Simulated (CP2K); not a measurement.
**[NH4]+ (ammonium): a chain of runs**

We compute energy and forces (HF/def2-TZVP), then energy and forces (HF/def2-TZVP), then energy and gradient (HF/def2-TZVP), then energy and gradient (HF/def2-TZVP) of [NH4]+ (ammonium). The setting varied is the exchange memory mib. 

Program for the calculation: CP2K 2026.2.

**1. The structure to begin with**

[NH4]+ has 5 atoms, charge +1, and is taken as a singlet. SMILES: `[NH4+]`. Geometry: relaxed at GFN2-xTB.

Bond lengths: N1–H2 1.030 Å, N1–H3 1.029 Å, N1–H4 1.030 Å, N1–H5 1.030 Å. Angles: H2–N1–H3 109.5°, H2–N1–H4 109.4°, H2–N1–H5 109.5°, H3–N1–H4 109.5°, H3–N1–H5 109.4°, H4–N1–H5 109.5°.

**2. Energy and forces at HF/def2-TZVP (run 1)**

molecule.xyz reads:

```xyz
5

N      0.000080     0.000050    -0.000010
H      0.455870    -0.450720     0.805650
H     -0.977900     0.217540     0.236550
H      0.024080    -0.637350    -0.808220
H      0.497880     0.870480    -0.233970
```

qs.inp reads:

```
&FORCE_EVAL
  METHOD QS
  &DFT
    BASIS_SET_FILE_NAME ./def2_tzvp.basis
    POTENTIAL_FILE_NAME POTENTIAL
    CHARGE 1
    ! Quickstep
    &QS
      METHOD GAPW
      EPS_DEFAULT 1.0E-10
    &END QS
    ! real-space grids
    &MGRID
      CUTOFF 280
      REL_CUTOFF 50
      NGRIDS 4
    &END MGRID
    &POISSON
      PERIODIC NONE
      POISSON_SOLVER MULTIPOLE
    &END POISSON
    ! SCF settings
    &SCF
      SCF_GUESS ATOMIC
      EPS_SCF 1.0E-06
      MAX_SCF 150
      ADDED_MOS 10
      &DIAGONALIZATION
        ALGORITHM STANDARD
      &END DIAGONALIZATION
      &MIXING
        METHOD DIRECT_P_MIXING
        ALPHA 0.4
      &END MIXING
    &END SCF
    &XC
      &XC_FUNCTIONAL NONE
      &END XC_FUNCTIONAL
      ! exact exchange
      &HF
        FRACTION 1
        &SCREENING
          EPS_SCHWARZ 1.0E-09
        &END SCREENING
        &MEMORY
          MAX_MEMORY 0
        &END MEMORY
      &END HF
    &END XC
    &PRINT
      &MOMENTS
        PERIODIC F
        REFERENCE COM
        MAX_MOMENT 1
      &END MOMENTS
      &MO ON
        ENERGIES T
        OCCUPATION_NUMBERS T
        NDIGITS 6
        &EACH
          QS_SCF 0
        &END EACH
        ADD_LAST NUMERIC
      &END MO
      &HIRSHFELD OFF
      &END HIRSHFELD
    &END PRINT
  &END DFT
  ! atoms, cell and kinds
  &SUBSYS
    ! box in angstrom
    &CELL
      ABC 8.5 8.5 8.6
      PERIODIC NONE
    &END CELL
    &TOPOLOGY
      COORD_FILE_NAME molecule.xyz
      COORD_FILE_FORMAT XYZ
      &CENTER_COORDINATES
      &END CENTER_COORDINATES
    &END TOPOLOGY
    &KIND N
      BASIS_SET def2-TZVP
      POTENTIAL ALL
    &END KIND
    &KIND H
      BASIS_SET def2-TZVP
      POTENTIAL ALL
    &END KIND
  &END SUBSYS
  ! extra output
  &PRINT
    &FORCES ON
    &END FORCES
  &END PRINT
&END FORCE_EVAL

&GLOBAL
  PROJECT_NAME qs
  RUN_TYPE ENERGY_FORCE
  PRINT_LEVEL MEDIUM
&END GLOBAL
```

The run is started by

```console
$ OMP_NUM_THREADS=1 cp2k.psmp -i qs.inp > qs.out 2>&1
```

Output:

```text
CP2K| version string:                                       CP2K version 2026.2
[...]
 GLOBAL| Method name                                                        CP2K
[...]
 GLOBAL| Run type                                                   ENERGY_FORCE
[...]
 DFT| Spin restricted Kohn-Sham (RKS) calculation                            RKS
 DFT| Multiplicity                                                             1
[...]
 DFT| Charge                                                                   1
[...]
 QS| Method:                                                                GAPW
[...]
 QS| Density cutoff [a.u.]:                                                140.0
[...]
 QS| Relative density cutoff [a.u.]:                                        25.0
[...]
                             - Atoms:                                          5
[...]
                             - Spherical basis functions:                     55
[...]
 Number of electrons:                                                         10
[...]
     1 P_Mix/Diag. 0.40E+00    0.8     0.23161666       -53.1558053002 -5.32E+01
[...]
    12 DIIS/Diag.  0.74E-06    0.3     0.00000021       -56.5622919765 -3.88E-11
  *** SCF run converged in    12 steps ***
[...]
  Overlap energy of the core charge distribution:               0.00000045180618
  Self energy of the core charge distribution:                -53.44147257866216
  Core Hamiltonian energy:                                     -5.60762115218414
  Hartree energy:                                              18.78348862044606
  Exchange-correlation energy:                                  0.00000000000000
  Hartree-Fock Exchange energy:                                -7.76924179775306
[...]
  Dipole moment [Debye]
    X= -0.6027968E-03 Y=  0.6063495E-04 Z=  0.2169462E-04  Total=      0.0006062
  Decoupling Energy:                                               0.0919781247
 ENERGY| Total FORCE_EVAL ( QS ) energy [hartree]            -56.562291976536983
 FORCES| Atomic forces [hartree/bohr]
 FORCES|   Atom     x               y               z               |f|
 FORCES|      1  3.47696901E-05 -2.87385288E-05 -3.22604694E-05   5.54578423E-05
 FORCES|      2 -7.12695888E-03  7.14331463E-03 -1.26360989E-02   1.61706983E-02
 FORCES|      3  1.52479876E-02 -3.41821443E-03 -3.67950112E-03   1.60537860E-02
 FORCES|      4 -3.75024797E-04  1.00684867E-02  1.26659310E-02   1.61845876E-02
 FORCES|      5 -7.78509815E-03 -1.37801900E-02  3.68355281E-03   1.62502292E-02
 FORCES| Sum    -4.32454707E-06 -1.53415950E-05  1.62329886E-06
 FORCES| Total atomic force                                       1.60219020E-05
[...]
```

Run time: 7.5 s. Hardware: 1 thread of AMD EPYC 9R45 (Zen 5), shared host; peak memory 0.46 GiB.

**3. Energy and forces at HF/def2-TZVP (run 2)**

molecule.xyz is that of step 2.

mol.inp reads:

```
&FORCE_EVAL
    METHOD QS
    &DFT
        BASIS_SET_FILE_NAME ./def2_tzvp.basis
        POTENTIAL_FILE_NAME POTENTIAL
        CHARGE 1
        ! Quickstep
        &QS
            METHOD GAPW
            EPS_DEFAULT 1.0E-10
        &END QS
        &MGRID
            CUTOFF 280
            REL_CUTOFF 50
            NGRIDS 4
        &END MGRID
        &POISSON
            PERIODIC NONE
            POISSON_SOLVER MULTIPOLE
        &END POISSON
        ! self-consistent field
        &SCF
            SCF_GUESS ATOMIC
            EPS_SCF 1.0E-06
            MAX_SCF 150
            ADDED_MOS 10
            &DIAGONALIZATION
                ALGORITHM STANDARD
            &END DIAGONALIZATION
            &MIXING
                METHOD DIRECT_P_MIXING
                ALPHA 0.4
            &END MIXING
        &END SCF
        &XC
            &XC_FUNCTIONAL NONE
            &END XC_FUNCTIONAL
            ! exact exchange
            &HF
                FRACTION 1
                &SCREENING
                    EPS_SCHWARZ 1.0E-09
                &END SCREENING
                &MEMORY
                    MAX_MEMORY 5
                &END MEMORY
            &END HF
        &END XC
        &PRINT
            &MOMENTS
                PERIODIC F
                REFERENCE COM
                MAX_MOMENT 1
            &END MOMENTS
            &MO ON
                ENERGIES T
                OCCUPATION_NUMBERS T
                NDIGITS 6
                &EACH
                    QS_SCF 0
                &END EACH
                ADD_LAST NUMERIC
            &END MO
            &HIRSHFELD OFF
            &END HIRSHFELD
        &END PRINT
    &END DFT
    &SUBSYS
        &CELL
            ABC 8.5 8.5 8.6
            PERIODIC NONE
        &END CELL
        &TOPOLOGY
            COORD_FILE_NAME molecule.xyz
            COORD_FILE_FORMAT XYZ
            &CENTER_COORDINATES
            &END CENTER_COORDINATES
        &END TOPOLOGY
        &KIND N
            BASIS_SET def2-TZVP
            POTENTIAL ALL
        &END KIND
        &KIND H
            BASIS_SET def2-TZVP
            POTENTIAL ALL
        &END KIND
    &END SUBSYS
    &PRINT
        &FORCES ON
        &END FORCES
    &END PRINT
&END FORCE_EVAL

&GLOBAL
    PROJECT_NAME mol
    RUN_TYPE ENERGY_FORCE
    PRINT_LEVEL MEDIUM
&END GLOBAL
```

The run is started by

```console
$ OMP_NUM_THREADS=1 cp2k.psmp -i mol.inp > mol.out 2>&1
```

Output:

```text
CP2K| version string:                                       CP2K version 2026.2
[...]
 GLOBAL| Method name                                                        CP2K
[...]
 GLOBAL| Run type                                                   ENERGY_FORCE
[...]
 DFT| Spin restricted Kohn-Sham (RKS) calculation                            RKS
 DFT| Multiplicity                                                             1
[...]
 DFT| Charge                                                                   1
[...]
 QS| Method:                                                                GAPW
[...]
 QS| Density cutoff [a.u.]:                                                140.0
[...]
 QS| Relative density cutoff [a.u.]:                                        25.0
[...]
                             - Atoms:                                          5
[...]
                             - Spherical basis functions:                     55
[...]
 Number of electrons:                                                         10
[...]
     1 P_Mix/Diag. 0.40E+00    0.8     0.23161666       -53.1558053002 -5.32E+01
[...]
    12 DIIS/Diag.  0.74E-06    0.2     0.00000021       -56.5622919765 -3.88E-11
  *** SCF run converged in    12 steps ***
[...]
  Overlap energy of the core charge distribution:               0.00000045180618
  Self energy of the core charge distribution:                -53.44147257866216
  Core Hamiltonian energy:                                     -5.60762115218414
  Hartree energy:                                              18.78348862044606
  Exchange-correlation energy:                                  0.00000000000000
  Hartree-Fock Exchange energy:                                -7.76924179775306
[...]
  Dipole moment [Debye]
    X= -0.6027968E-03 Y=  0.6063495E-04 Z=  0.2169462E-04  Total=      0.0006062
  Decoupling Energy:                                               0.0919781247
 ENERGY| Total FORCE_EVAL ( QS ) energy [hartree]            -56.562291976536983
 FORCES| Atomic forces [hartree/bohr]
 FORCES|   Atom     x               y               z               |f|
 FORCES|      1  3.47696901E-05 -2.87385288E-05 -3.22604694E-05   5.54578423E-05
 FORCES|      2 -7.12695888E-03  7.14331463E-03 -1.26360989E-02   1.61706983E-02
 FORCES|      3  1.52479876E-02 -3.41821443E-03 -3.67950112E-03   1.60537860E-02
 FORCES|      4 -3.75024797E-04  1.00684867E-02  1.26659310E-02   1.61845876E-02
 FORCES|      5 -7.78509815E-03 -1.37801900E-02  3.68355281E-03   1.62502292E-02
 FORCES| Sum    -4.32454707E-06 -1.53415950E-05  1.62329886E-06
 FORCES| Total atomic force                                       1.60219020E-05
[...]
```

It took 5.7 s on 1 thread of AMD EPYC 9R45 (Zen 5), shared host; peak memory 0.47 GiB.

Run 3 isn't shown in full; the table further down has it.

**4. Energy and gradient at HF/def2-TZVP (run 4)**

molecule.xyz is that of step 3.

qs.inp reads:

```
&GLOBAL
  PROJECT qs
  RUN_TYPE ENERGY_FORCE
  PRINT_LEVEL MEDIUM
&END
&FORCE_EVAL
  METHOD QUICKSTEP
  &DFT
    BASIS_SET_FILE_NAME ./def2_tzvp.basis
    POTENTIAL_FILE_NAME POTENTIAL
    CHARGE 1
    &QS
      METHOD GAPW
      EPS_DEFAULT 1.0E-10
    &END
    &MGRID
      CUTOFF 280
      REL_CUTOFF 50
      NGRIDS 4
    &END
    &POISSON
      PERIODIC NONE
      POISSON_SOLVER MULTIPOLE
    &END
    &SCF
      SCF_GUESS ATOMIC
      EPS_SCF 1.0E-06
      MAX_SCF 150
      ADDED_MOS 10
      &DIAGONALIZATION
        ALGORITHM STANDARD
      &END
      &MIXING
        METHOD DIRECT_P_MIXING
        ALPHA 0.4
      &END
    &END
    &XC
      &XC_FUNCTIONAL NONE
      &END
      &HF
        FRACTION 1
        &SCREENING
          EPS_SCHWARZ 1.0E-09
        &END
        &MEMORY
          MAX_MEMORY 1000
        &END
      &END
    &END
    &PRINT
      &MOMENTS
        PERIODIC F
        REFERENCE COM
        MAX_MOMENT 1
      &END
      &MO ON
        ENERGIES T
        OCCUPATION_NUMBERS T
        NDIGITS 6
        &EACH
          QS_SCF 0
        &END
        ADD_LAST NUMERIC
      &END
      &HIRSHFELD OFF
      &END
    &END
  &END
  &SUBSYS
    &CELL
      ABC 8.5 8.5 8.6
      PERIODIC NONE
    &END
    &TOPOLOGY
      COORD_FILE_NAME molecule.xyz
      COORD_FILE_FORMAT XYZ
      &CENTER_COORDINATES
      &END
    &END
    &KIND N
      BASIS_SET def2-TZVP
      POTENTIAL ALL
    &END
    &KIND H
      BASIS_SET def2-TZVP
      POTENTIAL ALL
    &END
  &END
  &PRINT
    &FORCES ON
    &END
  &END
&END
```

The run is started by

```console
$ OMP_NUM_THREADS=1 cp2k.psmp -i qs.inp > qs.out 2>&1
```

Output:

```text
CP2K| version string:                                       CP2K version 2026.2
[...]
 GLOBAL| Method name                                                        CP2K
[...]
 GLOBAL| Run type                                                   ENERGY_FORCE
[...]
 DFT| Spin restricted Kohn-Sham (RKS) calculation                            RKS
 DFT| Multiplicity                                                             1
[...]
 DFT| Charge                                                                   1
[...]
 QS| Method:                                                                GAPW
[...]
 QS| Density cutoff [a.u.]:                                                140.0
[...]
 QS| Relative density cutoff [a.u.]:                                        25.0
[...]
                             - Atoms:                                          5
[...]
                             - Spherical basis functions:                     55
[...]
 Number of electrons:                                                         10
[...]
     1 P_Mix/Diag. 0.40E+00    0.8     0.23161666       -53.1558053002 -5.32E+01
[...]
    12 DIIS/Diag.  0.74E-06    0.1     0.00000021       -56.5622919765 -3.88E-11
  *** SCF run converged in    12 steps ***
[...]
  Overlap energy of the core charge distribution:               0.00000045180618
  Self energy of the core charge distribution:                -53.44147257866216
  Core Hamiltonian energy:                                     -5.60762115218414
  Hartree energy:                                              18.78348862044606
  Exchange-correlation energy:                                  0.00000000000000
  Hartree-Fock Exchange energy:                                -7.76924179775306
[...]
  Dipole moment [Debye]
    X= -0.6027968E-03 Y=  0.6063495E-04 Z=  0.2169462E-04  Total=      0.0006062
  Decoupling Energy:                                               0.0919781247
 ENERGY| Total FORCE_EVAL ( QS ) energy [hartree]            -56.562291976536983
 FORCES| Atomic forces [hartree/bohr]
 FORCES|   Atom     x               y               z               |f|
 FORCES|      1  3.47696901E-05 -2.87385288E-05 -3.22604694E-05   5.54578423E-05
 FORCES|      2 -7.12695888E-03  7.14331463E-03 -1.26360989E-02   1.61706983E-02
 FORCES|      3  1.52479876E-02 -3.41821443E-03 -3.67950112E-03   1.60537860E-02
 FORCES|      4 -3.75024797E-04  1.00684867E-02  1.26659310E-02   1.61845876E-02
 FORCES|      5 -7.78509815E-03 -1.37801900E-02  3.68355281E-03   1.62502292E-02
 FORCES| Sum    -4.32454707E-06 -1.53415950E-05  1.62329886E-06
 FORCES| Total atomic force                                       1.60219020E-05
[...]
```

Run time: 4.5 s. Hardware: 1 thread of AMD EPYC 9R45 (Zen 5), shared host; peak memory 0.47 GiB.

**5. The series**

| run | exchange memory mib | energy (Eh) | HOMO energy (eV) | LUMO energy (eV) | HOMO–LUMO gap (eV) | wall time |
| --- | --- | --- | --- | --- | --- | --- |
| 1 | 0 | -56.562292 | -27.09 | -3.27 | 23.82 | 7.5 s |
| 2 | 5 | -56.562292 | -27.09 | -3.27 | 23.82 | 5.7 s |
| 3 | 50 | -56.562292 | -27.09 | -3.27 | 23.82 | 4.8 s |
| 4 | 1000 | -56.562292 | -27.09 | -3.27 | 23.82 | 4.5 s |

**6. What came out**

| quantity | value |
| --- | --- |
| run 4, HF/def2-TZVP: total energy | -56.56229 Eh |
| run 4, HF/def2-TZVP: HOMO energy | -27.09 eV |
| run 4, HF/def2-TZVP: LUMO energy | -3.27 eV |
| run 4, HF/def2-TZVP: HOMO–LUMO gap | 23.82 eV |
| run 4, HF/def2-TZVP: largest force on an atom | 0.836 eV/Å |

What this shows: Of the runs within 0.1 mEh of the first, run 4 is fastest: 4.5 s against 7.5 s. The total energy agrees within 0.001 eV over the runs. All runs together took 23 s, the longest 7.5 s.
